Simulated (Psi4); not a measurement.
**BH3 (borane) at CCSD(T)/cc-pVTZ (sweep point 6)**

Aim: the vertical ionisation energy of BH3 (borane) at CCSD(T)/cc-pVTZ (sweep point 6), from 2 runs. 

The calculation is run with Psi4 1.11.

1 further run of the same task is left out (set aside as unsound or not needed).

### 1 The molecule

BH3: 4 atoms, total charge 0, spin state singlet. As SMILES, `B`. The shape is that of a PBE0-D4/def2-TZVP optimisation.

Bond lengths: B1–H2 1.193 Å, B1–H3 1.193 Å, B1–H4 1.193 Å. Angles: H2–B1–H3 120.0°, H2–B1–H4 120.0°, H3–B1–H4 120.0°.

### 2 The energy at CCSD(T)/cc-pVTZ (sweep point 6)

Input file input.in:

```
memory 1600 MB

molecule mol {
  B      0.02626719    -0.02853486    -0.00963760
  H      1.85608900     0.72130846     1.07487622
  H     -0.52194236    -2.21438107     0.08125822
  H     -1.25553404     1.40765699    -1.18466931
  units bohr
  symmetry c1
}

set basis cc-pVTZ
set puream true
set scf_type pk
set num_frozen_docc 1

result, w = energy('ccsd(t)', return_wfn=True)
print_variables()
```

Started as:

```bash
$ psi4 -n 1 input.in input.out
```

input.out:

```text
[...]
  Running in c1 symmetry.
[...]
  Nuclear repulsion =    7.418838237178044
[...]
  Multiplicity = 1
[...]
  Nalpha       = 4
  Nbeta        = 4
[...]
    Number of basis functions: 72
[...]
   @RHF iter   1:   -26.39294074780434   -7.25223e-01   1.20115e-03 ADIIS/DIIS
[...]
   @RHF iter   7:   -26.40010559179452   -2.28511e-11   7.63944e-09 DIIS
[...]
    Orbital Energies [Eh]
    ---------------------
    Doubly Occupied:
       1A     -7.613168     2A     -0.703799     3A     -0.497891
       4A     -0.497881
[...]
  @RHF Final Energy:   -26.40010559179452
   => Energetics <=
    Nuclear Repulsion Energy =              7.4188382371780444
    One-Electron Energy =                 -49.0124108509849492
    Two-Electron Energy =                  15.1934670220123884
    Total Energy =                        -26.4001055917945173
[...]
 Multipole Moments:
 ------------------------------------------------------------------------------------
     Multipole            Electronic (a.u.)      Nuclear  (a.u.)        Total (a.u.)
 ------------------------------------------------------------------------------------
 L = 1.  Multiply by 2.5417464519 to convert [e a0] to [Debye]
 Dipole X            :          0.0001071           -0.0000804            0.0000267
 Dipole Y            :         -0.0000947            0.0000804           -0.0000143
 Dipole Z            :         -0.0002306            0.0001608           -0.0000698
 Magnitude           :                                                    0.0000761
[...]
      * MP2 total energy                      =  -26.513447349849987
[...]
      * CCSD total energy                     =  -26.535181778170568
[...]
      * CCSD(T) total energy                  =  -26.537715571046036
[...]
```

Wall time 6.9 s (1 thread of Intel Xeon Platinum 8488C (Sapphire Rapids), shared host); peak memory 0.52 GiB.

### 3 The doublet cation

Input file job.in:

```
memory 1.6 GB

molecule m {
  1 2
  B      0.02626719    -0.02853486    -0.00963760
  H      1.85608900     0.72130846     1.07487622
  H     -0.52194236    -2.21438107     0.08125822
  H     -1.25553404     1.40765699    -1.18466931
  units au
  symmetry c1
}

set basis cc-pVTZ
set reference uhf
set puream true
set scf_type pk
set num_frozen_docc 1
set maxiter 150

e_tot, wfn = energy("ccsd(t)", return_wfn=True)
```

Started as:

```bash
$ psi4 -n 1 job.in job.out
```

job.out:

```text
[...]
  Running in c1 symmetry.
[...]
  Nuclear repulsion =    7.418838237178044
[...]
  Multiplicity = 2
[...]
  Nalpha       = 4
  Nbeta        = 3
[...]
    Number of basis functions: 72
[...]
   @UHF iter   1:   -25.89658663252766   -2.28869e-01   2.82316e-03 DIIS/ADIIS
[...]
   @UHF iter  19:   -25.94406837766088   -3.51971e-10   5.30361e-09 DIIS
[...]
   @S^2 Observed:                7.798635550E-01
[...]
    Orbital Energies [Eh]
    ---------------------
    Alpha Occupied:
       1A     -8.000062     2A     -1.110899     3A     -0.952598
       4A     -0.837159
    Alpha Virtual:
       5A     -0.232267     6A     -0.043628     7A     -0.027770
       8A     -0.027427     9A      0.008684    10A      0.040438
      11A      0.066998    12A      0.085702    13A      0.212619
      14A      0.241143    15A      0.266358    16A      0.267820
      17A      0.309846    18A      0.464756    19A      0.533255
      20A      0.573922    21A      0.627825    22A      0.775828
      23A      0.808490    24A      0.863645    25A      0.908097
[...]
  @UHF Final Energy:   -25.94406837766088
   => Energetics <=
    Nuclear Repulsion Energy =              7.4188382371780444
    One-Electron Energy =                 -46.0486209609768196
    Two-Electron Energy =                  12.6857143461378961
    Total Energy =                        -25.9440683776608800
  UHF NO Occupations:
  HONO-2 :    2  A 1.9996402
  HONO-1 :    3  A 1.9853211
[...]
 Multipole Moments:
 ------------------------------------------------------------------------------------
     Multipole            Electronic (a.u.)      Nuclear  (a.u.)        Total (a.u.)
 ------------------------------------------------------------------------------------
 L = 1.  Multiply by 2.5417464519 to convert [e a0] to [Debye]
 Dipole X            :          0.0967827           -0.0000804            0.0967023
 Dipole Y            :          0.3885274            0.0000804            0.3886078
 Dipole Z            :         -0.0168247            0.0001608           -0.0166639
 Magnitude           :                                                    0.4008055
[...]
      * MP2 total energy                      =  -26.026831440635664
[...]
      * CCSD total energy                     =  -26.048412447362946
[...]
      * CCSD(T) total energy                     =  -26.050363810012190
[...]
```

Run time: 15 s. Hardware: 1 thread of Intel Xeon Platinum 8488C (Sapphire Rapids), shared host; peak memory 0.54 GiB.

### 4 Outcome

At CCSD(T)/cc-pVTZ (sweep point 6), 1 core orbital frozen:

```
                                                                  quantity         value
                                                 singlet BH3: total energy  -26.53772 Eh
                          singlet BH3: HOMO energy (Hartree–Fock orbitals)     -13.55 eV
                          singlet BH3: LUMO energy (Hartree–Fock orbitals)       1.62 eV
                        singlet BH3: HOMO–LUMO gap (Hartree–Fock orbitals)      15.17 eV
                   singlet BH3: correlation energy (1 core orbital frozen)    -137.6 mEh
                                               singlet BH3: (T) correction     -2.53 mEh
                                                singlet BH3: T1 diagnostic         0.006
                                              doublet cation: total energy  -26.05036 Eh
doublet cation: HOMO energy (Hartree–Fock orbitals) (highest over α and β)     -21.89 eV
 doublet cation: LUMO energy (Hartree–Fock orbitals) (lowest over α and β)     -11.38 eV
                doublet cation: correlation energy (1 core orbital frozen)    -106.3 mEh
                                            doublet cation: (T) correction     -1.95 mEh
                         doublet cation: ⟨S²⟩ of the reference determinant         0.780
                                             doublet cation: T1 diagnostic         0.023
                        vertical ionisation energy (to the doublet cation)     13.262 eV
```

**Reading.** The vertical ionisation energy comes to 13.26 eV (1280 kJ/mol). The triples (singlet BH3) make up 1.8 % of the correlation energy. The triples (doublet cation) make up 1.8 % of the correlation energy.
